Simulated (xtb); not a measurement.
C₃H₇O, charge +2, doublet, at a GFN2-xTB geometry of the parent state (a state made from the parent by changing its charge; the spin is typed, not shown lowest).

xtb was given this input:
```
$ xtb mol.xyz --gfn 1 --chrg 2 --uhf 1 --json

# file mol.xyz
11

O     -0.05892672     1.35633054    -0.11322781
C     -0.02863471     0.02565496     0.35439911
H      0.82063304     1.73921461    -0.02733603
H      0.14012484     0.02515463     1.45324908
C     -1.32028118    -0.61414156     0.06029069
C      1.14796001    -0.75883329    -0.27258888
H      1.05098018    -0.75215105    -1.35533659
H     -2.03739428    -0.10086714    -0.54501858
H      2.09748678    -0.30189391     0.00291482
H     -1.53264840    -1.58991250     0.44633478
H      1.13796680    -1.78626957     0.07840942
```

Problem. What does this run give for the partial charges in atom order, total energy?

Solution. 
| Item | Result |
|---|---|
| partial charges in atom order | O1 -0.35, C2 0.26, H3 0.47, H4 0.30, C5 0.28, C6 -0.02, H7 0.23, H8 0.24, H9 0.22, H10 0.20, H11 0.16 |
| total energy | -13.4078 Eh |
